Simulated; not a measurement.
Elastic constant C12 (GPa) of 31 elemental solids other than molecular ones, computed with PBEsol (PAW) and with r²SCAN (PAW). The set holds measured phases with no doubt noted on the run or the magnetic state but for the caveats below. 7 more of the class have both values but aren't in it, for one of these reasons: built or high-temperature cells, doubts on the run or the magnetic state, unlike cells, values of zero, layered or molecular crystals. Solids without a value at one level (not run, failed, or a magnetic order lost), or held back for tests, aren't counted.

Every twentieth of the way through the set, in order of the shift (worked out from unrounded values):

```json
[
 {"solid": "hcp Be", "PBEsol": "22.0", "r²SCAN": "18.6", "shift (%)": "-15.4"},
 {"solid": "fcc Au", "PBEsol": "164", "r²SCAN": "144", "shift (%)": "-12.1"},
 {"solid": "fcc Ag", "PBEsol": "105", "r²SCAN": "92.7", "shift (%)": "-12.1"},
 {"solid": "hcp Tl", "PBEsol": "34.1", "r²SCAN": "30.0", "shift (%)": "-12.0"},
 {"solid": "bcc Rb", "PBEsol": "2.77", "r²SCAN": "2.44", "shift (%)": "-11.7"},
 {"solid": "bcc K", "PBEsol": "3.51", "r²SCAN": "3.21", "shift (%)": "-8.7"},
 {"solid": "fcc Pd", "PBEsol": "184", "r²SCAN": "170", "shift (%)": "-7.4"},
 {"solid": "hcp Zn", "PBEsol": "48.2", "r²SCAN": "45.0", "shift (%)": "-6.5"},
 {"solid": "hcp Zr", "PBEsol": "68.9", "r²SCAN": "65.1", "shift (%)": "-5.5"},
 {"solid": "fcc Sr", "PBEsol": "10.7", "r²SCAN": "10.2", "shift (%)": "-5.0"},
 {"solid": "fcc Rh", "PBEsol": "208", "r²SCAN": "199", "shift (%)": "-4.1"},
 {"solid": "fcc Pt", "PBEsol": "252", "r²SCAN": "242", "shift (%)": "-3.8"},
 {"solid": "hcp Ru", "PBEsol": "203", "r²SCAN": "198", "shift (%)": "-2.8"},
 {"solid": "fcc Cu", "PBEsol": "147", "r²SCAN": "143", "shift (%)": "-2.7"},
 {"solid": "hcp Os", "PBEsol": "241", "r²SCAN": "237", "shift (%)": "-1.4"},
 {"solid": "hcp Ti", "PBEsol": "89.4", "r²SCAN": "89.1", "shift (%)": "-0.3"},
 {"solid": "fcc Ca", "PBEsol": "15.4", "r²SCAN": "15.5", "shift (%)": "+0.8"},
 {"solid": "hcp Mg", "PBEsol": "25.1", "r²SCAN": "26.0", "shift (%)": "+3.7"},
 {"solid": "double-hcp La", "PBEsol": "15.7", "r²SCAN": "16.5", "shift (%)": "+5.0"},
 {"solid": "fcc Al", "PBEsol": "67.9", "r²SCAN": "73.3", "shift (%)": "+7.9"},
 {"solid": "hcp Y", "PBEsol": "24.6", "r²SCAN": "29.1", "shift (%)": "+18.6"}
]
```

The shift from PBEsol to r²SCAN has a median of -4.1 %, and eight in ten lie between -12.1 % and +5.0 %; r²SCAN is the larger in 8 of 31. Each level is at its own cell, so the shift holds the change of volume too.

The program's runs of these crystals have no spin polarisation. Meta-GGA and hybrid levels favour moments, which can bear on fcc Pd, hcp Sc, fcc Pt, hcp Ti, hcp Y, fcc Rh.

Spin–orbit coupling is left out, also for the solids with elements from indium on (fcc Pt, hcp Os, bcc Ba, double-hcp La, hcp Tl, fcc Ir, hcp Re, bcc Cs, fcc Pb, fcc Au); its size isn't shown.

Each level is taken at its own relaxed cell. The program's density-functional and Hartree–Fock values are scalar-relativistic unless marked +SOC, with PAW data made under PBE.

The program is a quantum-chemistry and plane-wave code.
